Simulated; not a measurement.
**Molecular dynamics of AlH5OSi**

The input (input.yaml):

```yaml
crystal:
  periodic: [false, false, false]
  atoms:
    - { symbol: Al, position_ang: [-0.005153, 0.01273, -0.222026] }
    - { symbol: O, position_ang: [-0.709055, -0.200032, 1.333089] }
    - { symbol: Si, position_ang: [-1.408315, -0.444896, 2.827109] }
    - { symbol: H, position_ang: [-2.655252, -1.282343, 2.697115] }
    - { symbol: H, position_ang: [-0.449384, -1.157605, 3.746584] }
    - { symbol: H, position_ang: [-1.777674, 0.87879, 3.44539] }
    - { symbol: H, position_ang: [1.57106, 0.250772, -0.301003] }
    - { symbol: H, position_ang: [-0.969227, -0.038116, -1.493258] }
basis:
  gaussian: { orbitals: def2-SVP }
hamiltonian:
  xc: revpbe
md:
  timestep: 0.5
  n_steps: 150
  ensemble: nvt_nose_hoover
  temperature: 400.0
  initial_velocities: maxwell_boltzmann
  seed: 144018
  nose_hoover: { tau: 300.0, chain_length: 1 }
```

Run as:

```bash
$ dft run input.yaml --threads 1 --pin off --max-ram 2048MiB --backend cpu --events-out ev --progress --plain --runs-dir out
```

It starts from a relaxed structure.

Output, in part (one step line in 2, the closing report, with atoms numbered from 0):

```
md step     0: t =     0.00 fs  T =   400.0 K  F+E_penalty+E_count = -16594.70717020 eV  E_kin = 0.310224 eV  conserved = -16594.39694620 eV  (22 SCF iters)
md step     2: t =     1.00 fs  T =   380.3 K  F+E_penalty+E_count = -16594.69169425 eV  E_kin = 0.294923 eV  conserved = -16594.39677120 eV  (26 SCF iters)
md step     4: t =     2.00 fs  T =   331.7 K  F+E_penalty+E_count = -16594.65371680 eV  E_kin = 0.257220 eV  conserved = -16594.39649702 eV  (26 SCF iters)
md step     6: t =     3.00 fs  T =   275.0 K  F+E_penalty+E_count = -16594.60955718 eV  E_kin = 0.213296 eV  conserved = -16594.39626323 eV  (26 SCF iters)
md step     8: t =     4.00 fs  T =   229.0 K  F+E_penalty+E_count = -16594.57372518 eV  E_kin = 0.177595 eV  conserved = -16594.39613373 eV  (27 SCF iters)
md step    10: t =     5.00 fs  T =   204.1 K  F+E_penalty+E_count = -16594.55444850 eV  E_kin = 0.158330 eV  conserved = -16594.39612606 eV  (26 SCF iters)
md step    12: t =     6.00 fs  T =   201.2 K  F+E_penalty+E_count = -16594.55224684 eV  E_kin = 0.156022 eV  conserved = -16594.39623784 eV  (26 SCF iters)
md step    14: t =     7.00 fs  T =   211.0 K  F+E_penalty+E_count = -16594.56010040 eV  E_kin = 0.163671 eV  conserved = -16594.39644866 eV  (27 SCF iters)
md step    16: t =     8.00 fs  T =   217.3 K  F+E_penalty+E_count = -16594.56516053 eV  E_kin = 0.168498 eV  conserved = -16594.39669129 eV  (24 SCF iters)
md step    18: t =     9.00 fs  T =   202.0 K  F+E_penalty+E_count = -16594.55346226 eV  E_kin = 0.156680 eV  conserved = -16594.39682110 eV  (26 SCF iters)
md step    20: t =    10.00 fs  T =   157.8 K  F+E_penalty+E_count = -16594.51896196 eV  E_kin = 0.122348 eV  conserved = -16594.39666324 eV  (26 SCF iters)
md step    22: t =    11.00 fs  T =    99.4 K  F+E_penalty+E_count = -16594.47323998 eV  E_kin = 0.077081 eV  conserved = -16594.39621730 eV  (27 SCF iters)
md step    24: t =    12.00 fs  T =    61.8 K  F+E_penalty+E_count = -16594.44372758 eV  E_kin = 0.047950 eV  conserved = -16594.39584212 eV  (20 SCF iters)
md step    26: t =    13.00 fs  T =    72.8 K  F+E_penalty+E_count = -16594.45235759 eV  E_kin = 0.056487 eV  conserved = -16594.39594176 eV  (19 SCF iters)
md step    28: t =    14.00 fs  T =   125.0 K  F+E_penalty+E_count = -16594.49330876 eV  E_kin = 0.096976 eV  conserved = -16594.39641466 eV  (26 SCF iters)
md step    30: t =    15.00 fs  T =   182.9 K  F+E_penalty+E_count = -16594.53855468 eV  E_kin = 0.141858 eV  conserved = -16594.39679736 eV  (26 SCF iters)
md step    32: t =    16.00 fs  T =   215.5 K  F+E_penalty+E_count = -16594.56385466 eV  E_kin = 0.167138 eV  conserved = -16594.39684349 eV  (26 SCF iters)
md step    34: t =    17.00 fs  T =   216.3 K  F+E_penalty+E_count = -16594.56424503 eV  E_kin = 0.167757 eV  conserved = -16594.39664468 eV  (26 SCF iters)
md step    36: t =    18.00 fs  T =   198.6 K  F+E_penalty+E_count = -16594.55025813 eV  E_kin = 0.154059 eV  conserved = -16594.39638667 eV  (25 SCF iters)
md step    38: t =    19.00 fs  T =   182.0 K  F+E_penalty+E_count = -16594.53715383 eV  E_kin = 0.141179 eV  conserved = -16594.39619181 eV  (28 SCF iters)
md step    40: t =    20.00 fs  T =   182.0 K  F+E_penalty+E_count = -16594.53698265 eV  E_kin = 0.141121 eV  conserved = -16594.39610920 eV  (26 SCF iters)
md step    42: t =    21.00 fs  T =   205.1 K  F+E_penalty+E_count = -16594.55496548 eV  E_kin = 0.159096 eV  conserved = -16594.39615054 eV  (27 SCF iters)
md step    44: t =    22.00 fs  T =   248.2 K  F+E_penalty+E_count = -16594.58847307 eV  E_kin = 0.192484 eV  conserved = -16594.39631100 eV  (26 SCF iters)
md step    46: t =    23.00 fs  T =   298.1 K  F+E_penalty+E_count = -16594.62741605 eV  E_kin = 0.231227 eV  conserved = -16594.39656311 eV  (26 SCF iters)
md step    48: t =    24.00 fs  T =   335.2 K  F+E_penalty+E_count = -16594.65639658 eV  E_kin = 0.260006 eV  conserved = -16594.39682621 eV  (27 SCF iters)
md step    50: t =    25.00 fs  T =   340.2 K  F+E_penalty+E_count = -16594.66030318 eV  E_kin = 0.263869 eV  conserved = -16594.39693632 eV  (26 SCF iters)
md step    52: t =    26.00 fs  T =   307.0 K  F+E_penalty+E_count = -16594.63422616 eV  E_kin = 0.238066 eV  conserved = -16594.39672749 eV  (26 SCF iters)
md step    54: t =    27.00 fs  T =   253.7 K  F+E_penalty+E_count = -16594.59240319 eV  E_kin = 0.196769 eV  conserved = -16594.39625854 eV  (26 SCF iters)
md step    56: t =    28.00 fs  T =   216.4 K  F+E_penalty+E_count = -16594.56311326 eV  E_kin = 0.167850 eV  conserved = -16594.39593691 eV  (26 SCF iters)
md step    58: t =    29.00 fs  T =   218.8 K  F+E_penalty+E_count = -16594.56506469 eV  E_kin = 0.169683 eV  conserved = -16594.39610192 eV  (26 SCF iters)
md step    60: t =    30.00 fs  T =   248.9 K  F+E_penalty+E_count = -16594.58880304 eV  E_kin = 0.193024 eV  conserved = -16594.39655136 eV  (26 SCF iters)
md step    62: t =    31.00 fs  T =   272.8 K  F+E_penalty+E_count = -16594.60761095 eV  E_kin = 0.211609 eV  conserved = -16594.39683575 eV  (26 SCF iters)
md step    64: t =    32.00 fs  T =   266.9 K  F+E_penalty+E_count = -16594.60292350 eV  E_kin = 0.207030 eV  conserved = -16594.39679192 eV  (26 SCF iters)
md step    66: t =    33.00 fs  T =   231.8 K  F+E_penalty+E_count = -16594.57533356 eV  E_kin = 0.179743 eV  conserved = -16594.39654984 eV  (26 SCF iters)
md step    68: t =    34.00 fs  T =   184.3 K  F+E_penalty+E_count = -16594.53820473 eV  E_kin = 0.142925 eV  conserved = -16594.39629085 eV  (27 SCF iters)
md step    70: t =    35.00 fs  T =   144.4 K  F+E_penalty+E_count = -16594.50702550 eV  E_kin = 0.111962 eV  conserved = -16594.39611734 eV  (27 SCF iters)
md step    72: t =    36.00 fs  T =   125.8 K  F+E_penalty+E_count = -16594.49257284 eV  E_kin = 0.097599 eV  conserved = -16594.39606341 eV  (20 SCF iters)
md step    74: t =    37.00 fs  T =   133.2 K  F+E_penalty+E_count = -16594.49828182 eV  E_kin = 0.103278 eV  conserved = -16594.39613014 eV  (24 SCF iters)
md step    76: t =    38.00 fs  T =   160.9 K  F+E_penalty+E_count = -16594.51995294 eV  E_kin = 0.124818 eV  conserved = -16594.39630402 eV  (28 SCF iters)
md step    78: t =    39.00 fs  T =   195.3 K  F+E_penalty+E_count = -16594.54676524 eV  E_kin = 0.151442 eV  conserved = -16594.39654612 eV  (27 SCF iters)
md step    80: t =    40.00 fs  T =   217.5 K  F+E_penalty+E_count = -16594.56418637 eV  E_kin = 0.168715 eV  conserved = -16594.39675914 eV  (27 SCF iters)
md step    82: t =    41.00 fs  T =   212.7 K  F+E_penalty+E_count = -16594.56040705 eV  E_kin = 0.164986 eV  conserved = -16594.39677935 eV  (26 SCF iters)
md step    84: t =    42.00 fs  T =   181.6 K  F+E_penalty+E_count = -16594.53592246 eV  E_kin = 0.140849 eV  conserved = -16594.39649703 eV  (27 SCF iters)
md step    86: t =    43.00 fs  T =   147.2 K  F+E_penalty+E_count = -16594.50874601 eV  E_kin = 0.114144 eV  conserved = -16594.39608025 eV  (27 SCF iters)
md step    88: t =    44.00 fs  T =   140.6 K  F+E_penalty+E_count = -16594.50342982 eV  E_kin = 0.109013 eV  conserved = -16594.39594485 eV  (28 SCF iters)
md step    90: t =    45.00 fs  T =   171.5 K  F+E_penalty+E_count = -16594.52769097 eV  E_kin = 0.133018 eV  conserved = -16594.39625620 eV  (26 SCF iters)
md step    92: t =    46.00 fs  T =   217.3 K  F+E_penalty+E_count = -16594.56352231 eV  E_kin = 0.168493 eV  conserved = -16594.39668504 eV  (24 SCF iters)
md step    94: t =    47.00 fs  T =   245.1 K  F+E_penalty+E_count = -16594.58519202 eV  E_kin = 0.190076 eV  conserved = -16594.39685937 eV  (26 SCF iters)
md step    96: t =    48.00 fs  T =   239.7 K  F+E_penalty+E_count = -16594.58078699 eV  E_kin = 0.185889 eV  conserved = -16594.39673610 eV  (26 SCF iters)
md step    98: t =    49.00 fs  T =   208.4 K  F+E_penalty+E_count = -16594.55621720 eV  E_kin = 0.161663 eV  conserved = -16594.39647972 eV  (27 SCF iters)
md step   100: t =    50.00 fs  T =   170.3 K  F+E_penalty+E_count = -16594.52634205 eV  E_kin = 0.132098 eV  conserved = -16594.39624593 eV  (27 SCF iters)
md step   102: t =    51.00 fs  T =   143.7 K  F+E_penalty+E_count = -16594.50546629 eV  E_kin = 0.111421 eV  conserved = -16594.39611041 eV  (28 SCF iters)
md step   104: t =    52.00 fs  T =   139.5 K  F+E_penalty+E_count = -16594.50212994 eV  E_kin = 0.108160 eV  conserved = -16594.39609452 eV  (20 SCF iters)
md step   106: t =    53.00 fs  T =   159.1 K  F+E_penalty+E_count = -16594.51736172 eV  E_kin = 0.123353 eV  conserved = -16594.39619684 eV  (27 SCF iters)
md step   108: t =    54.00 fs  T =   194.1 K  F+E_penalty+E_count = -16594.54469476 eV  E_kin = 0.150559 eV  conserved = -16594.39640162 eV  (27 SCF iters)
md step   110: t =    55.00 fs  T =   228.5 K  F+E_penalty+E_count = -16594.57148693 eV  E_kin = 0.177193 eV  conserved = -16594.39665638 eV  (26 SCF iters)
md step   112: t =    56.00 fs  T =   242.8 K  F+E_penalty+E_count = -16594.58268286 eV  E_kin = 0.188314 eV  conserved = -16594.39683998 eV  (26 SCF iters)
md step   114: t =    57.00 fs  T =   224.9 K  F+E_penalty+E_count = -16594.56863623 eV  E_kin = 0.174441 eV  conserved = -16594.39677611 eV  (26 SCF iters)
md step   116: t =    58.00 fs  T =   182.4 K  F+E_penalty+E_count = -16594.53516525 eV  E_kin = 0.141443 eV  conserved = -16594.39639983 eV  (27 SCF iters)
md step   118: t =    59.00 fs  T =   145.2 K  F+E_penalty+E_count = -16594.50581939 eV  E_kin = 0.112598 eV  conserved = -16594.39597718 eV  (27 SCF iters)
md step   120: t =    60.00 fs  T =   144.9 K  F+E_penalty+E_count = -16594.50548256 eV  E_kin = 0.112368 eV  conserved = -16594.39594081 eV  (20 SCF iters)
md step   122: t =    61.00 fs  T =   184.2 K  F+E_penalty+E_count = -16594.53626565 eV  E_kin = 0.142840 eV  conserved = -16594.39633384 eV  (26 SCF iters)
md step   124: t =    62.00 fs  T =   233.9 K  F+E_penalty+E_count = -16594.57516617 eV  E_kin = 0.181438 eV  conserved = -16594.39674426 eV  (27 SCF iters)
md step   126: t =    63.00 fs  T =   261.9 K  F+E_penalty+E_count = -16594.59682666 eV  E_kin = 0.203120 eV  conserved = -16594.39685303 eV  (26 SCF iters)
md step   128: t =    64.00 fs  T =   257.0 K  F+E_penalty+E_count = -16594.59276012 eV  E_kin = 0.199358 eV  conserved = -16594.39668632 eV  (26 SCF iters)
md step   130: t =    65.00 fs  T =   230.0 K  F+E_penalty+E_count = -16594.57139259 eV  E_kin = 0.178381 eV  conserved = -16594.39642592 eV  (24 SCF iters)
md step   132: t =    66.00 fs  T =   200.2 K  F+E_penalty+E_count = -16594.54793836 eV  E_kin = 0.155257 eV  conserved = -16594.39621186 eV  (27 SCF iters)
md step   134: t =    67.00 fs  T =   184.5 K  F+E_penalty+E_count = -16594.53556120 eV  E_kin = 0.143091 eV  conserved = -16594.39610522 eV  (27 SCF iters)
md step   136: t =    68.00 fs  T =   191.6 K  F+E_penalty+E_count = -16594.54101363 eV  E_kin = 0.148633 eV  conserved = -16594.39612016 eV  (26 SCF iters)
md step   138: t =    69.00 fs  T =   220.4 K  F+E_penalty+E_count = -16594.56336460 eV  E_kin = 0.170967 eV  conserved = -16594.39625269 eV  (26 SCF iters)
md step   140: t =    70.00 fs  T =   260.1 K  F+E_penalty+E_count = -16594.59424886 eV  E_kin = 0.201760 eV  conserved = -16594.39648273 eV  (26 SCF iters)
md step   142: t =    71.00 fs  T =   292.6 K  F+E_penalty+E_count = -16594.61951393 eV  E_kin = 0.226923 eV  conserved = -16594.39674587 eV  (26 SCF iters)
md step   144: t =    72.00 fs  T =   298.0 K  F+E_penalty+E_count = -16594.62372277 eV  E_kin = 0.231150 eV  conserved = -16594.39690193 eV  (26 SCF iters)
md step   146: t =    73.00 fs  T =   266.5 K  F+E_penalty+E_count = -16594.59894247 eV  E_kin = 0.206663 eV  conserved = -16594.39677616 eV  (26 SCF iters)
md step   148: t =    74.00 fs  T =   209.8 K  F+E_penalty+E_count = -16594.55444701 eV  E_kin = 0.162726 eV  conserved = -16594.39636019 eV  (26 SCF iters)
md step   150: t =    75.00 fs  T =   160.3 K  F+E_penalty+E_count = -16594.51559158 eV  E_kin = 0.124350 eV  conserved = -16594.39599203 eV  (24 SCF iters)
Total energy: -16594.51564405 eV, -609.8372017521 hartree
Atom 0 at    -0.072236     0.047856    -0.185549 Å, force     0.765683     0.273237    -0.879970 eV/Å
Atom 1 at    -0.571903    -0.384672     1.360657 Å, force    -0.389161     0.055546     0.344109 eV/Å
Atom 2 at    -1.412093    -0.388605     2.779796 Å, force    -0.327074    -2.142451    -0.173984 eV/Å
Atom 3 at    -2.806169    -0.944120     2.547617 Å, force     0.101838     0.057913     0.069110 eV/Å
Atom 4 at    -0.660722    -1.315142     3.690198 Å, force    -0.065090    -0.017257     0.225232 eV/Å
Atom 5 at    -1.560573     0.878786     3.400778 Å, force    -0.052772     1.684677     0.638232 eV/Å
Atom 6 at     1.347517     0.765339    -0.126150 Å, force     0.073449     0.103317    -0.250648 eV/Å
Atom 7 at    -0.876503    -0.311374    -1.513346 Å, force    -0.106873    -0.014983     0.027919 eV/Å
Dipole moment:    -0.074289     0.088587    -0.056861 e Å
```

The run went to its last step. The conserved energy stayed within 0.15 meV per atom of its start (net change 0.12 meV per atom), so the integration is sound. The mean temperature of the second half is 49 % below the set value. A run of 0.075 ps of so small a system gives no equilibrium averages.

The same pairs are bonded in the first frame and the last. Pairs count as bonded within 1.25 times the sum of covalent radii (0.12 Å more for H–H).

Last frame:

```xyz
8
Properties=species:S:1:pos:R:3
Al -0.072 0.048 -0.185
O -0.572 -0.385 1.361
Si -1.412 -0.389 2.780
H -2.806 -0.944 2.548
H -0.661 -1.315 3.690
H -1.561 0.879 3.401
H 1.347 0.765 -0.126
H -0.876 -0.311 -1.513
```

Run time: 4.5 min on 1 thread of Arm Neoverse V1, on a shared host, peak memory 0.11 GiB.
